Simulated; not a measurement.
Input file for the program: R-wB97X-V/def2-TZVPPD on CH3Cl (SMILES CCl) with ghost functions, monomers drawn apart or pushed together. Files ending in .json are basis or fitting sets from the Basis Set Exchange.

Input:
```yaml
crystal:
  periodic: [false, false, false]
  atoms:
    - {symbol: C, position_ang: [0.20012928, 0.04295929, 6.23897784]}
    - {symbol: Cl, position_ang: [-1.05924012, -1.22480235, 6.05520741]}
    - {symbol: H, position_ang: [-0.23176578, 0.87191381, 6.79154829]}
    - {symbol: H, position_ang: [1.03551826, -0.38587265, 6.78419608]}
    - {symbol: H, position_ang: [0.50581525, 0.35711161, 5.24590695]}
basis:
  gaussian:
    orbitals: def2-TZVPPD.json
    ghost_atoms:
      - {symbol: C, position_ang: [0.54158541, -0.47513715, 0.21440206]}
      - {symbol: C, position_ang: [-0.39644416, 0.46075376, 0.22515610]}
      - {symbol: H, position_ang: [0.53829570, -1.28306080, 0.93615322]}
      - {symbol: H, position_ang: [1.34178418, -0.47278051, -0.51613677]}
      - {symbol: H, position_ang: [-0.40370765, 1.26947999, -0.49598543]}
      - {symbol: H, position_ang: [-1.19576630, 0.44792732, 0.95627562]}
hamiltonian:
  xc: {name: wB97X-V}
scf: {lower_state_search: off}
```

The log:

```
WARN dft: RAYON_NUM_THREADS=1 ignored (pool sized by the plan → 1); use --threads N
Functional definition: wB97X-V
these checks for a lower state are left out or cut short: stability, starts, cluster_reference, orbital_swaps, neighbouring_geometries, increment
integrals: 0.23 GiB planned
1198 factors; their error is unknown
integrals: 0.26 GiB planned
376 factors; integrals over basis functions are off by at most 3.6e-5 eV
mean field: 1.71 GiB planned
mean field evaluation 1: about -13606.4828 eV, gradient 1.9e1 eV
mean field evaluation 2: about -13606.9900 eV, gradient 1.1e1 eV
mean field evaluation 4: about -13607.2724 eV, gradient 5.3e-1 eV
mean field evaluation 8: about -13607.2867 eV, gradient 4.1e-1 eV
mean field evaluation 16: about -13607.2869 eV, gradient 1.1e-5 eV
mean field -13607.28693866 eV, -500.0585716454 hartree, gradient 2.9e-6 eV, S^2 0.000000; 0 other end points of the search recorded, 0 dependent functions left out
reference -13607.28693627 eV, -500.0585715575 hartree; 13, 13 occupied and 268, 268 virtual orbitals, 1198 factors
Total energy: -13607.28693627 eV, -500.0585715575 hartree
Checks for a lower state left out: stability, starts, cluster_reference, orbital_swaps, neighbouring_geometries, increment
```

The run converged.

Cost: around 12 core-seconds (rough).
